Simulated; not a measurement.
# Molecular dynamics of CH₆NSi

Input:

```yaml
crystal:
  periodic: [false, false, false]
  atoms:
    - { symbol: C, position_ang: [-0.609058, 0.901499, -0.82825] }
    - { symbol: "N", position_ang: [-0.658873, 0.546691, 0.662065] }
    - { symbol: Si, position_ang: [0.551631, -0.847128, 0.894745] }
    - { symbol: H, position_ang: [0.403815, 1.24367, -1.142605] }
    - { symbol: H, position_ang: [-1.326852, 1.725966, -1.027552] }
    - { symbol: H, position_ang: [-0.886445, 0.038969, -1.476989] }
    - { symbol: H, position_ang: [1.8983, -0.436517, 0.508259] }
    - { symbol: H, position_ang: [0.170659, -2.005181, 0.091493] }
    - { symbol: H, position_ang: [0.545324, -1.213968, 2.301834] }
magnetization:
  spin_polarized: true
  initial_magnetization: 1
basis:
  gaussian: { orbitals: STO-3G }
hamiltonian:
  xc: pbe
  dispersion: d4
md:
  timestep: 0.5
  n_steps: 266
  ensemble: nve
  temperature: 1000.0
  initial_velocities: maxwell_boltzmann
  seed: 43446
```

Launched with:

```bash
$ dft run input.yaml --threads 1 --pin off --max-ram 2048MiB --backend cpu --events-out ev --progress --plain --runs-dir out
```

It starts from a relaxed structure.

Output, in part (step lines, the closing report, with atoms numbered from 0):

```
md step     0: t =     0.00 fs  T =  1000.0 K  F+E_penalty+E_count = -10369.15695685 eV  E_kin = 0.904820 eV  conserved = -10368.25213686 eV  (23 SCF iters)
[... lines left out ...]
Total energy: -10368.71845381 eV, -381.0433750079 hartree
Atom 0 at    -0.371253     1.068056    -0.689830 Å, force    -1.799242     1.297118    -0.239030 eV/Å
Atom 1 at    -0.945652     0.178036     0.516177 Å, force     0.491619     1.557347    -1.297545 eV/Å
Atom 2 at     0.556761    -0.788277     0.896305 Å, force     0.442348     0.135362     0.008946 eV/Å
Atom 3 at     0.527724     1.707441    -0.424873 Å, force    -0.386344    -0.792660    -0.137535 eV/Å
Atom 4 at    -1.198299     1.832869    -0.942144 Å, force     0.907137    -0.939194     0.319991 eV/Å
Atom 5 at    -0.193698     0.519727    -1.679420 Å, force     0.072857     0.128469     1.295144 eV/Å
Atom 6 at     0.491690    -1.552116    -0.301727 Å, force     0.410793    -1.100868    -0.546669 eV/Å
Atom 7 at     0.344181    -1.588498     2.078324 Å, force     0.165533    -0.161664     0.271797 eV/Å
Atom 8 at     1.841705    -0.068073     0.858695 Å, force    -0.304702    -0.123910     0.324901 eV/Å
Dipole moment:     0.313094     0.008700    -0.054200 e Å
```

The steps, from the saved trajectory:

```
time (fs)  T (K)  potential energy less start (eV)  conserved less start (meV/atom)
      0.0   1000                             0.000                             0.00
      4.0    599                             0.365                             0.19
      8.0    258                             0.674                             0.32
     12.0    463                             0.487                             0.20
     16.0    582                             0.380                             0.21
     20.0    675                             0.295                             0.10
     24.0    461                             0.490                             0.26
     28.0    508                             0.448                             0.28
     32.0    689                             0.282                             0.09
     36.0    386                             0.558                             0.23
     40.0    389                             0.555                             0.24
     44.0    660                             0.309                             0.18
     48.0    612                             0.353                             0.24
     52.0    607                             0.356                             0.09
     56.0    372                             0.570                             0.22
     60.0    319                             0.619                             0.31
     64.0    609                             0.356                             0.18
     68.0    683                             0.288                             0.16
     72.0    531                             0.426                             0.18
     76.0    406                             0.540                             0.27
     80.0    411                             0.535                             0.26
     84.0    516                             0.439                             0.12
     88.0    520                             0.436                             0.17
     92.0    537                             0.421                             0.25
     96.0    618                             0.348                             0.22
    100.0    605                             0.358                             0.16
    104.0    471                             0.480                             0.14
    108.0    379                             0.565                             0.29
    112.0    610                             0.355                             0.24
    116.0    725                             0.250                             0.11
    120.0    581                             0.380                             0.17
    124.0    521                             0.436                             0.23
    128.0    459                             0.492                             0.27
    132.0    545                             0.413                             0.15
```

The run went to its last step. The conserved energy stayed within 0.34 meV per atom of its start (net change 0.22 meV per atom), so the integration is sound. The temperature averaged 0.54 of the 1000 K drawn at the start: a run that starts near a minimum puts about half its kinetic energy into the potential. A run of 0.13 ps of so small a system gives no equilibrium averages. Limits of this set-up: minimal basis.

The same pairs are bonded in the first frame and the last. Pairs count as bonded within 1.25 times the sum of covalent radii (0.12 Å more for H–H).

Last frame:

```xyz
9
Properties=species:S:1:pos:R:3
C -0.371 1.068 -0.690
N -0.946 0.178 0.516
Si 0.557 -0.788 0.896
H 0.528 1.707 -0.425
H -1.198 1.833 -0.942
H -0.194 0.520 -1.679
H 0.492 -1.552 -0.302
H 0.344 -1.589 2.078
H 1.842 -0.068 0.859
```

Run time: 5.6 min on 1 thread of Intel(R) Xeon(R) 6975P-C (Granite Rapids), with other jobs on the host, peak memory 0.11 GiB.
